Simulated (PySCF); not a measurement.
Match the calculated data to a structure.

All candidates are C3H5N3.

- 13C NMR: chemical shifts (computed TMS as zero) by class: 146.2 (2 C), 31.0 (1 C) ppm [GIAO PBE0/pcSseg-1]
- Couplings: largest of the computed one-bond spin–spin couplings (means over like bonds): 13C–1H +214.8 (×2), 13C–1H +144.0 (×3), 15N–15N -21.2, 15N–13C -13.4 (×2), 15N–13C -13.1, 15N–13C +4.8 (×2) Hz [B3LYP/pcJ-1, spin–dipole term left out for some pairs]
- NMR, other nuclei: isotropic shieldings of nuclei other than C and H, by class: -103 (2 N), 81 (1 N) ppm [GIAO PBE0/pcSseg-1]
- 1H NMR: chemical shifts (computed TMS as zero) by class: 7.83 (2 H), 3.82 (3 H) ppm [GIAO PBE0/pcSseg-1]
- Dipole: 6.31 D [PBE0/pcSseg-1]
- Rotational structure: rotational constants A, B, C: 9.737, 3.713, 2.734 GHz [GFN2-xTB]

Gas-phase values; electronic properties from PySCF, density fitting. Levels stand in brackets. Geometry: GFN2-xTB; no solvent, vibrations or thermal averaging. NMR classes are plain means over equivalent atoms (diastereotopic ones count apart unless rotation or inversion swaps them), as if these changed places fast.

Task: Which candidate is it?
A. `Cn1ccnn1`
B. `Cn1nccn1`
C. `Cc1cnn[nH]1`
D. `Cn1cnnc1`

Result: D. It is `Cn1cnnc1`. Numbering: `[CH3:1][n:2]1[cH:3][n:4][n:5][cH:6]1`. Its formula, C3H5N3, gives 3 degrees of unsaturation: 1 ring and 2 π bonds in the structure found (Kekulé form). 3 carbons fall into 2 classes; from least to most shielded: aromatic CH next to a ring nitrogen [C3/C6] (146.2 ppm, 2 C), N-methyl carbon [C1] (31.0 ppm). Hydrogen classes from least to most shielded: 2 H on 2 like atoms (aromatic CH next to a ring nitrogen), C3/C6 (7.83 ppm), 3 H on an N-methyl carbon, C1 (3.82 ppm). The other shieldings belong to: -103 ppm, pyridine-type nitrogen [N4/N5]; 81 ppm, pyrrole-type nitrogen [N2]. The couplings run between: +214.8 Hz, aromatic CH next to a ring nitrogen [C3] and its hydrogen (with 1 like pair); +144.0 Hz, N-methyl carbon [C1] and its hydrogen (with 2 like pairs); -21.2 Hz, pyridine-type nitrogen [N4] and pyridine-type nitrogen [N5]; -13.4 Hz, pyrrole-type nitrogen [N2] and aromatic CH next to a ring nitrogen [C3] (with 1 like pair); -13.1 Hz, pyrrole-type nitrogen [N2] and N-methyl carbon [C1]; +4.8 Hz, pyridine-type nitrogen [N4] and aromatic CH next to a ring nitrogen [C3] (with 1 like pair). The optimised geometry has point group Cs and is an asymmetric top.

The others, at the same levels:
- `Cn1ccnn1` fails: it has 3 carbon classes against 2; its computed 13C shifts are 139.1 (1 C), 129.1 (1 C), 36.2 (1 C) ppm, 1H shifts are 7.83 (1 H), 7.56 (1 H), 4.25 (3 H) ppm and dipole moment is 4.71 D (against 6.31 D).
- `Cc1cnn[nH]1` fails: it has 3 carbon classes against 2; its computed 13C shifts are 137.9 (1 C), 135.1 (1 C), 10.1 (1 C) ppm and 1H shifts are 10.77 (1 H), 7.51 (1 H), 2.53 (3 H) ppm.
- `Cn1nccn1` fails: its computed 13C shifts are 138.4 (2 C), 41.6 (1 C) ppm and 1H shifts are 7.62 (2 H), 4.28 (3 H) ppm.

Wall times with 11 atoms in the input: PBE0/pcSseg-1 NMR shielding (4 runs), 8.3 to 16 s each; B3LYP/pcJ-1 indirect spin-spin coupling, 52 s. They ran on one thread of AMD EPYC 9R14 or Arm Neoverse V1 (where recorded). This isn't a like-for-like benchmark. Some hosts were shared with other jobs, which can slow a run.
